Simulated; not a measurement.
A calculation on 1T (CdI2-type) TaSe2 returned lattice constant a 3.479 Å, lattice parameter c 6.824 Å.

Question: Which level of theory produced these numbers?
A. PBE-D3(BJ)
B. PBE0
C. PBEsol
D. PBE-D4

Answer: B, PBE0

The others give: PBE-D3(BJ) 3.440 Å, 6.145 Å; PBE-D4 3.452 Å, 6.234 Å; PBEsol 3.429 Å, 6.281 Å.

Unless a cell is named, each level is at its own relaxed cell (PBE-D3(BJ) 20.99, PBE-D4 21.45, PBE0 23.84, PBEsol 21.32 Å³/atom).

Caveats: the cell comes from a level without a dispersion term, which matters for the spacing of layers, chains or molecules (PBEsol, PBE0); the relaxation could not lower the start's symmetry, so the cell can be a saddle point above a distorted one (PBE-D3(BJ), PBE-D4, PBEsol, PBE0). The program's density-functional and Hartree–Fock values are scalar-relativistic unless marked +SOC, with PAW data made under PBE.
